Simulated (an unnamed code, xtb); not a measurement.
**Redistribution: C3H5F + C3H8S → C3H6S + C3H7F**

Species: C3H5F (allyl fluoride) `C=CCF`, singlet; C3H8S (2-propanethiol) `CC(C)S`, singlet; C3H6S (allyl mercaptan) `C=CCS`, singlet; C3H7F (2-fluoropropane) `CC(C)F`, singlet. The partners trade F for SH; both sit on C, so the bond types are kept.

Shapes, held fixed at every level: PBE0-D4/def2-TZVP. Flexible molecules stand in one conformer, not always the lowest. Programs: unnamed code, xtb 6.7.1. Electronic energies: no zero-point or thermal term.

```csv
level,kind,ΔE (kJ/mol),less CCSD(T)/CBS estimate
GFN1-xTB,semi-empirical,-10.3,+5.0
HF/def2-TZVPP,Hartree–Fock,-19.4,-4.1
PBE-D4/def2-TZVPP,GGA,-16.8,-1.5
r2SCAN-D4/def2-TZVPP,meta-GGA,-18.9,-3.6
B3LYP-D4/def2-TZVPP,global hybrid,-17.1,-1.8
MP2/def2-TZVPP,perturbation theory,-13.7,+1.6
CCSD(T)/def2-TZVPP,coupled cluster or CI,-15.0,+0.3
CCSD(T)/CBS estimate,coupled cluster or CI,-15.3,0.0
```

The highest level, CCSD(T)/CBS estimate, gives ΔE = -15.3 kJ/mol; the levels span -19.4 to -10.3. The column of differences is taken from that level and isn't an error. No measured value is set beside it here. The CBS estimate extrapolates MP2 from def2-TZVPP and def2-QZVPP and adds CCSD(T) − MP2 in the triple-zeta set, cores frozen.

Hardware: 1 to 4 threads of various AMD EPYC, Arm Neoverse and Intel Xeon processors (where recorded). The unnamed code was a development build.
